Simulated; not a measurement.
Input file:

```yaml
crystal:
  periodic: [false, false, false]
  atoms:
    - {symbol: C, position_ang: [0.000000, 0.000000, 1.123151]}
    - {symbol: Li, position_ang: [0.000000, 0.000000, -2.462849]}
    - {symbol: H, position_ang: [0.000000, 0.876160, 1.788206]}
    - {symbol: H, position_ang: [0.000000, -0.876160, 1.788206]}
basis:
  gaussian: {orbitals: 6-31G}
magnetization: {spin_polarized: false, initial_magnetization: 1}
correlation: {method: fic_mrcisd_q, electrons: valence}
scf: {lower_state_search: off}
```

```sh
$ dft run in.yaml --threads 1 --pin off --events-out ev --progress --plain --max-ram 2393MiB
```

One thing in this input was set wrong on purpose, beside settings that are merely unusual. What is the gravest fault, and what does the program do?

Method needs an active space. How the run ends: refused.
```
Error: this correlation method needs an active space: name one as the reference
```

Timing: the CCSD(T)/6-31G run behind this (4 atoms in its input) lasted 0.03 s of wall time on one thread of AMD EPYC 7B13. The host was shared, and the program was a development build.
